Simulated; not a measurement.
C₄H⁺. The state is a singlet with charge 1. Geometry PBE0-D4/def2-TZVP.

```csv
atom,x (Å),y (Å),z (Å)
C1,-1.627,-0.070,-0.409
C2,-0.573,0.453,0.499
C3,-0.232,-0.489,-0.699
C4,0.688,0.031,0.172
H5,1.743,0.075,0.437
```

B3LYP takes the VWN-RPA correlation. The restricted singlet is unstable towards broken spin symmetry in Hartree–Fock (as tested in another run); at HF/STO-3G this wasn't settled. The restricted singlet is unstable towards broken spin symmetry at other levels; at PBE-D4/def2-SVP, B3LYP-D4/6-31G this wasn't settled. At PBE-D4/def2-TZVP, r2SCAN-D4/def2-TZVP the restricted singlet is unstable: a solution with broken spin symmetry lies lower. At PBE0-D4/def2-TZVP a triplet of charge 1 lies 0.07 eV below the restricted singlet, each at its own geometry. The structure comes from a short search, and lower isomers may exist.

Question: Estimate the orbital energies around the gap (eV) with HF/STO-3G, PBE-D4/def2-SVP, PBE-D4/def2-TZVP, r2SCAN-D4/def2-TZVP, B3LYP-D4/6-31G.

Answer: 
```csv
orbital,HF/STO-3G,PBE-D4/def2-SVP,PBE-D4/def2-TZVP,r2SCAN-D4/def2-TZVP,B3LYP-D4/6-31G
HOMO−5,-28.43,-21.78,-21.78,-22.44,-23.66
HOMO−4,-27.81,-21.64,-21.60,-22.17,-23.36
HOMO−3,-22.93,-19.31,-19.14,-19.35,-20.16
HOMO−2,-22.20,-18.28,-18.10,-18.47,-19.72
HOMO−1,-19.55,-15.57,-15.47,-15.77,-16.45
HOMO,-17.45,-13.81,-13.90,-14.23,-14.92
LUMO,-6.23,-13.25,-13.13,-12.88,-12.31
LUMO+1,-3.60,-11.27,-11.08,-10.76,-10.36
LUMO+2,-2.89,-9.47,-9.36,-9.17,-8.60
LUMO+3,1.47,-7.79,-7.67,-7.06,-6.57
LUMO+4,5.13,-5.14,-5.28,-4.46,-4.25
LUMO+5,7.86,-3.02,-3.94,-3.05,-2.59
```

Time and hardware: 5 timed runs behind this (inputs of 5 atoms) took 0.1 to 1.6 s of wall time each (median 0.41 s), on 4 threads of Arm Neoverse V1. Of these: B3LYP-D4/6-31G single point, 0.3 s; PBE-D4/def2-SVP single point, 0.41 s; PBE-D4/def2-TZVP single point, 0.7 s; r2SCAN-D4/def2-TZVP single point, 1.6 s. This isn't a like-for-like benchmark. The hosts were shared with other jobs. The program was a development build.
